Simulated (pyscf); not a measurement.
Thermochemistry of product channels of trans-F–CH=CH–F + CH₃• on the doublet surface, in kJ/mol, from ωB97M-D3(BJ)/def2-TZVP energies (ideal gas, 1 atm, RRHO with modes under 100 cm⁻¹ raised to 100, one conformer, R ln 2 for chiral ones without a mode under 150 cm⁻¹). PySCF, gas phase, ωB97X-D3(BJ)/def2-SVP geometries.

```json
[
 {"products": "H₃C–CH(F)–CH•–F", "ΔE": "-149.9", "ΔH(298 K)": "-132.7", "ΔG(298 K)": "-90.8", "ΔG(1200 K)": "+36.1"},
 {"products": "H₃C–CH•–CH(F)–F", "ΔE": "-177.1", "ΔH(298 K)": "-161.0", "ΔG(298 K)": "-120.5", "ΔG(1200 K)": "+2.0"}
]
```

The channel to H₃C–CH(F)–CH•–F turns unfavourable between 298 and 1200 K (ΔG from -90.8 kJ/mol to +36.1 kJ/mol).

These are energies of the channels, which say nothing of barriers. trans-F–CH=CH–F lies 46.1 kJ/mol over its isomer H₂C=C(F)–F (electronic energy, ωB97M-D3(BJ)/def2-TZVP). H₃C–CH(F)–CH•–F lies 33.9 kJ/mol over its isomer •H₂C–C(CH₃)(F)–F (electronic energy, ωB97M-D3(BJ)/def2-TZVP).
